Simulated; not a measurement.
System: bcc Hf (high-temperature phase). Method: PBE-D3(BJ) (plane waves, PAW).

Numerical settings: plane-wave cutoff 500 eV, scalar-relativistic PAW data made under PBE.

Computed at the level's own relaxed cell.

### Question
What does this level give for the volume per atom and lattice constant a?

### Answer

volume per atom: 21.59 Å³/atom
lattice constant a: 3.508 Å

Note: symmetry holds this phase in the static calculation, where it need not be a minimum; the relaxation could not lower the start's symmetry, so the cell can be a saddle point above a distorted one.

Spin–orbit coupling is not included.

The computed numbers hold no vibrational or temperature effects.

The program is an electronic-structure code.
